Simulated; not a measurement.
**Molecular dynamics of ClH7Si2**

Input:

```yaml
crystal:
  periodic: [false, false, false]
  atoms:
    - { symbol: Si, position_ang: [-0.3867, 0.7035, -1.5195] }
    - { symbol: H, position_ang: [-0.4198, -0.6778, -0.2517] }
    - { symbol: H, position_ang: [0.4546, -0.2078, -2.284] }
    - { symbol: H, position_ang: [-1.8378, 0.6693, -1.3928] }
    - { symbol: H, position_ang: [-0.1041, 2.0331, -2.091] }
    - { symbol: Si, position_ang: [0.3239, -0.8074, 1.4608] }
    - { symbol: Cl, position_ang: [0.775, 1.4661, 0.5431] }
    - { symbol: H, position_ang: [1.774, -0.8716, 1.5338] }
    - { symbol: H, position_ang: [-0.1116, -2.2179, 1.5583] }
    - { symbol: H, position_ang: [-0.4675, -0.0895, 2.443] }
magnetization:
  spin_polarized: true
basis:
  gaussian: { orbitals: STO-3G }
hamiltonian:
  xc: pbe
  dispersion: d4
md:
  timestep: 0.5
  n_steps: 150
  ensemble: nve
  temperature: 100.0
  initial_velocities: maxwell_boltzmann
  seed: 919
```

Launched with:

```bash
$ dft run input.yaml --threads 1 --pin off --max-ram 2048MiB --backend cpu --events-out ev --progress --plain --runs-dir out
```

It starts from a rough guess of a transition structure, not a stationary point.

Output, in part (step lines, the closing report, with atoms numbered from 0):

```
md step     0: t =     0.00 fs  T =   100.0 K  F+E_penalty+E_count = -28055.80777311 eV  E_kin = 0.103408 eV  conserved = -28055.70436512 eV  (23 SCF iters)
md step     1: t =     0.50 fs  T =    96.1 K  F+E_penalty+E_count = -28055.80368717 eV  E_kin = 0.099394 eV  conserved = -28055.70429278 eV  (20 SCF iters)
md step     2: t =     1.00 fs  T =   105.5 K  F+E_penalty+E_count = -28055.81327903 eV  E_kin = 0.109093 eV  conserved = -28055.70418624 eV  (20 SCF iters)
md step     3: t =     1.50 fs  T =   129.7 K  F+E_penalty+E_count = -28055.83818048 eV  E_kin = 0.134104 eV  conserved = -28055.70407635 eV  (20 SCF iters)
md step     4: t =     2.00 fs  T =   170.3 K  F+E_penalty+E_count = -28055.88009791 eV  E_kin = 0.176099 eV  conserved = -28055.70399932 eV  (20 SCF iters)
md step     5: t =     2.50 fs  T =   228.5 K  F+E_penalty+E_count = -28055.94024849 eV  E_kin = 0.236252 eV  conserved = -28055.70399608 eV  (20 SCF iters)
md step     6: t =     3.00 fs  T =   304.3 K  F+E_penalty+E_count = -28056.01874219 eV  E_kin = 0.314630 eV  conserved = -28055.70411172 eV  (24 SCF iters)
md step     7: t =     3.50 fs  T =   396.0 K  F+E_penalty+E_count = -28056.11391742 eV  E_kin = 0.409519 eV  conserved = -28055.70439797 eV  (24 SCF iters)
[... lines left out ...]
Total energy: -28057.38919622 eV, -1031.0900349795 hartree
Atom 0 at    -0.286051     0.905549    -1.485675 Å, force     1.361472     1.632353     2.937303 eV/Å
Atom 1 at    -0.544257    -2.747985     1.305641 Å, force    -3.632231    -5.178714    -2.882686 eV/Å
Atom 2 at     0.554735    -0.228911    -1.721070 Å, force     0.459351    -0.427935    -0.209795 eV/Å
Atom 3 at    -1.456979     0.495033    -0.742055 Å, force    -0.307986    -0.010474    -0.029548 eV/Å
Atom 4 at    -0.596562     1.632165    -2.684975 Å, force    -0.012644     0.443337    -0.350722 eV/Å
Atom 5 at     0.118011    -1.821810     1.858164 Å, force     2.903311     3.973005     2.931955 eV/Å
Atom 6 at     0.865699     2.220118     0.121990 Å, force    -1.500554    -1.653754    -2.334246 eV/Å
Atom 7 at     1.253049    -1.575670     1.082140 Å, force     1.324481     0.289352    -0.798101 eV/Å
Atom 8 at     0.491150    -2.155895     3.189833 Å, force     0.206229    -0.277596     0.692910 eV/Å
Atom 9 at    -0.670886    -0.664664     1.882134 Å, force    -0.801430     1.210427     0.042930 eV/Å
Dipole moment:    -0.337917    -0.380545    -0.497829 e Å
```

The steps, from the saved trajectory:

```json
{"time (fs)": "0.0", "T (K)": "100", "potential energy less start (eV)": "0.000", "conserved less start (meV/atom)": "0.00"}
{"time (fs)": "2.5", "T (K)": "228", "potential energy less start (eV)": "-0.132", "conserved less start (meV/atom)": "0.04"}
{"time (fs)": "5.0", "T (K)": "710", "potential energy less start (eV)": "-0.633", "conserved less start (meV/atom)": "-0.25"}
{"time (fs)": "7.5", "T (K)": "606", "potential energy less start (eV)": "-0.527", "conserved less start (meV/atom)": "-0.38"}
{"time (fs)": "10.0", "T (K)": "659", "potential energy less start (eV)": "-0.580", "conserved less start (meV/atom)": "-0.20"}
{"time (fs)": "12.5", "T (K)": "1113", "potential energy less start (eV)": "-1.051", "conserved less start (meV/atom)": "-0.42"}
{"time (fs)": "15.0", "T (K)": "706", "potential energy less start (eV)": "-0.625", "conserved less start (meV/atom)": "0.09"}
{"time (fs)": "17.5", "T (K)": "1031", "potential energy less start (eV)": "-0.962", "conserved less start (meV/atom)": "0.07"}
{"time (fs)": "20.0", "T (K)": "1811", "potential energy less start (eV)": "-1.779", "conserved less start (meV/atom)": "-0.95"}
{"time (fs)": "22.5", "T (K)": "1354", "potential energy less start (eV)": "-1.290", "conserved less start (meV/atom)": "0.62"}
{"time (fs)": "25.0", "T (K)": "2220", "potential energy less start (eV)": "-2.201", "conserved less start (meV/atom)": "-0.85"}
{"time (fs)": "27.5", "T (K)": "1695", "potential energy less start (eV)": "-1.649", "conserved less start (meV/atom)": "-0.02"}
{"time (fs)": "30.0", "T (K)": "1497", "potential energy less start (eV)": "-1.444", "conserved less start (meV/atom)": "0.08"}
{"time (fs)": "32.5", "T (K)": "1939", "potential energy less start (eV)": "-1.909", "conserved less start (meV/atom)": "-0.73"}
{"time (fs)": "35.0", "T (K)": "1189", "potential energy less start (eV)": "-1.122", "conserved less start (meV/atom)": "0.49"}
{"time (fs)": "37.5", "T (K)": "1791", "potential energy less start (eV)": "-1.756", "conserved less start (meV/atom)": "-0.81"}
{"time (fs)": "40.0", "T (K)": "1684", "potential energy less start (eV)": "-1.639", "conserved less start (meV/atom)": "-0.12"}
{"time (fs)": "42.5", "T (K)": "1600", "potential energy less start (eV)": "-1.551", "conserved less start (meV/atom)": "0.11"}
{"time (fs)": "45.0", "T (K)": "2337", "potential energy less start (eV)": "-2.317", "conserved less start (meV/atom)": "-0.42"}
{"time (fs)": "47.5", "T (K)": "2205", "potential energy less start (eV)": "-2.180", "conserved less start (meV/atom)": "-0.35"}
{"time (fs)": "50.0", "T (K)": "2230", "potential energy less start (eV)": "-2.208", "conserved less start (meV/atom)": "-0.48"}
{"time (fs)": "52.5", "T (K)": "2343", "potential energy less start (eV)": "-2.323", "conserved less start (meV/atom)": "-0.35"}
{"time (fs)": "55.0", "T (K)": "1800", "potential energy less start (eV)": "-1.757", "conserved less start (meV/atom)": "0.10"}
{"time (fs)": "57.5", "T (K)": "2033", "potential energy less start (eV)": "-2.000", "conserved less start (meV/atom)": "-0.11"}
{"time (fs)": "60.0", "T (K)": "2199", "potential energy less start (eV)": "-2.179", "conserved less start (meV/atom)": "-0.85"}
{"time (fs)": "62.5", "T (K)": "1551", "potential energy less start (eV)": "-1.497", "conserved less start (meV/atom)": "0.25"}
{"time (fs)": "65.0", "T (K)": "1979", "potential energy less start (eV)": "-1.948", "conserved less start (meV/atom)": "-0.57"}
{"time (fs)": "67.5", "T (K)": "1432", "potential energy less start (eV)": "-1.377", "conserved less start (meV/atom)": "0.05"}
{"time (fs)": "70.0", "T (K)": "1479", "potential energy less start (eV)": "-1.425", "conserved less start (meV/atom)": "0.09"}
{"time (fs)": "72.5", "T (K)": "2142", "potential energy less start (eV)": "-2.119", "conserved less start (meV/atom)": "-0.77"}
{"time (fs)": "75.0", "T (K)": "1634", "potential energy less start (eV)": "-1.581", "conserved less start (meV/atom)": "0.44"}
```

All steps were run. The conserved energy stayed within 0.97 meV per atom of its start (net change 0.44 meV per atom), so the integration is sound. The system heated up, since it started high on the potential surface and ran downhill. A run of 0.075 ps of so small a system gives no equilibrium averages. The orbitals stay closed-shell, which can raise the energy where a bond breaks towards radicals; this wasn't checked here. Limits of this set-up: minimal basis.

The step under study would form Si1–Cl7, H2–Si6 and break Si1–H2, Si6–Cl7. These pairs go: Si1–Cl7 2.49 → 2.37 Å, H2–Si6 1.87 → 1.27 Å, Si1–H2 1.88 → 4.61 Å, Si6–Cl7 2.49 → 4.46 Å. In the last frame they stand as after the step (other bonds may differ from the relaxed reactants and products). It ends as ClH3Si + H4Si. Pairs count as bonded within 1.25 times the sum of covalent radii (0.12 Å more for H–H).

Last frame:

```xyz
10
Properties=species:S:1:pos:R:3
Si -0.286 0.905 -1.486
H -0.544 -2.748 1.306
H 0.555 -0.229 -1.721
H -1.457 0.495 -0.742
H -0.597 1.632 -2.685
Si 0.118 -1.822 1.858
Cl 0.866 2.220 0.122
H 1.253 -1.576 1.082
H 0.491 -2.156 3.190
H -0.671 -0.665 1.882
```

Time of the run: 5.7 min on 1 thread of Arm Neoverse V1, with other jobs on the host, peak memory 0.11 GiB.
